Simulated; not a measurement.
Species: CH₂O, charge 0, singlet. CH2O (formaldehyde, SMILES C=O).
B3LYP-D3(BJ)/def2-TZVP minimum from the program:
```xyz
4

O     -0.0009    -0.0102     0.6728
C      0.0007     0.0079    -0.5259
H     -0.0027     0.9554    -1.0993
H      0.0057    -0.9218    -1.1276
```

Property: enthalpy of formation at 298 K (by atomisation, with harmonic B3LYP-D3(BJ) thermal terms and the atoms' measured values of the G2/97 table; no spin-orbit terms), in kcal/mol. UHF or UKS for unpaired electrons; spin-orbit terms are left out. Cores are frozen in correlated methods. Rows without X2C or -DK are non-relativistic. CBS(X,Y): correlation extrapolated as X^-3, Hartree-Fock from the larger set (Q,5: extrapolated as (X+1)exp(-9√X)). A bracket is a step between two methods taken in the basis named. The functionals are non-relativistic, so their misses hold any scalar relativity. Double hybrids freeze cores in their MP2 part. '+ core + X2C': CCSD(T) terms for core correlation (cc-pwCVTZ) and scalar relativity (cc-pVTZ-DK). For partners of very few electrons the exact lower level stands in for a higher one.

Compared with CCSD(T)/CBS(cc-pVQZ,cc-pV5Z) + [CCSDT(Q) - CCSD(T)]/cc-pVQZ + [CCSDTQ - CCSDT(Q)]/cc-pVDZ + core + X2C: -26.3 kcal/mol.

Costs are rough ratios of core time, to one figure, on one kind of shared machine, summed over the single points of the molecules; atoms, geometries and frequencies are left out. The first row took roughly 2 core seconds; short runs hold start-up time.

```csv
level,program,cost relative to the first row
r2SCAN/def2-TZVPD,unnamed code,1
B2GP-PLYP/def2-TZVPD,unnamed code,2
CCSDT(Q)/cc-pVDZ,unnamed code,8
"CCSD(T)/CBS(cc-pVTZ,cc-pVQZ)",unnamed code,20
CCSDT(Q)/cc-pVTZ,unnamed code,100
CCSDTQ/cc-pVDZ,unnamed code,300
CCSDT(Q)/cc-pVQZ,unnamed code,1000
```

### Question
Among the rows that cost no more than CCSD(T)/CBS(cc-pVTZ,cc-pVQZ), which comes nearest?

### Answer
CCSD(T)/CBS(cc-pVTZ,cc-pVQZ).
| level | difference (kcal/mol) |
|---|---|
| r2SCAN/def2-TZVPD | 1.4 |
| B2GP-PLYP/def2-TZVPD | 5.9 |
| CCSDT(Q)/cc-pVDZ | 28.9 |
| CCSD(T)/CBS(cc-pVTZ,cc-pVQZ) | 1.0 |
| CCSDT(Q)/cc-pVTZ | 10.5 |
| CCSDTQ/cc-pVDZ | 29.0 |
| CCSDT(Q)/cc-pVQZ | 4.6 |
